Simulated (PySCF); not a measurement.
**How the method moves the HOMO and LUMO of `CCPCC`**

C₄H₁₁P.
Geometry (PBE0-D3(BJ)/def2-SVP, Å), atoms numbered from 1 in this order:
```
atom  x, y, z in Å
C1     2.608    0.242   -0.435
C2     1.264   -0.470   -0.383
P3     0.037    0.410    0.708
C4    -1.522   -0.497    0.247
C5    -2.771    0.178    0.796
H6     3.031    0.376    0.572
H7     3.338   -0.327   -1.032
H8     2.516    1.241   -0.890
H9     0.850   -0.603   -1.396
H10    1.388   -1.480    0.043
H11   -0.166    1.543   -0.143
H12   -1.425   -1.513    0.667
H13   -1.588   -0.615   -0.848
H14   -2.723    0.281    1.891
H15   -2.899    1.188    0.375
H16   -3.676   -0.399    0.552
```

Basis pcSseg-1 throughout (PySCF), one geometry. Isolated species at its PBE0-D3(BJ)/def2-SVP geometry (one conformer only).

Problem. How do the orbital energies, the gap and the dipole change with the method?

Solution. 
```
  method           kind  HOMO (eV)  LUMO (eV)  gap (eV)  μ (D)  SCF cycles
    BLYP            GGA      -5.37       0.15      5.51   1.26          12
    OPBE            GGA      -5.47       0.30      5.77   1.41          13
   B97-D            GGA      -5.47       0.20      5.67   1.33          12
     PBE            GGA      -5.50       0.07      5.57   1.35          12
     LDA            LDA      -5.56      -0.15      5.42   1.40          12
     KT2            GGA      -5.58      -0.09      5.48   1.31          12
     KT3            GGA      -5.59       0.02      5.61   1.27          13
    BP86            GGA      -5.60       0.02      5.63   1.36          12
   B3LYP  global hybrid      -6.45       0.65      7.10   1.29          12
    PBE0  global hybrid      -6.65       0.91      7.56   1.38          12
mPW1PW91  global hybrid      -6.68       0.94      7.62   1.37          12
      HF   Hartree–Fock      -9.29       3.90     13.19   1.36           9
```

The HOMO spans 3.93 eV, from BLYP down to HF, and the gap runs from 5.42 eV (LDA) to 13.19 eV (HF). Over the methods BLYP (0 %), OPBE (0 %), B97-D (0 %), PBE (0 %), LDA (0 %), KT2 (0 %), KT3 (0 %), BP86 (0 %), B3LYP (20 %), PBE0 (25 %), mPW1PW91 (25 %), HF (100 %), a straight line through the gap against the share of exact exchange rises by 0.76 eV for each 10 % (correlation coefficient 0.999). The dipole ranges from 1.26 D (BLYP) to 1.41 D (OPBE). This basis has no diffuse functions.

Run times: 12 timed runs behind this (inputs of 16 atoms) took 6 to 19 s of wall time each (median 18 s), on one thread of Arm Neoverse V1. For example: HF/pcSseg-1 NMR shielding, 6 s; B3LYP/pcSseg-1 NMR shielding, 12 s; LDA/pcSseg-1 NMR shielding, 15 s; B97-D/pcSseg-1 NMR shielding, 18 s; BP86/pcSseg-1 NMR shielding, 18 s; KT3/pcSseg-1 NMR shielding, 19 s. Each time covers all that its run computed. The hosts were shared with other jobs, which can slow a run.
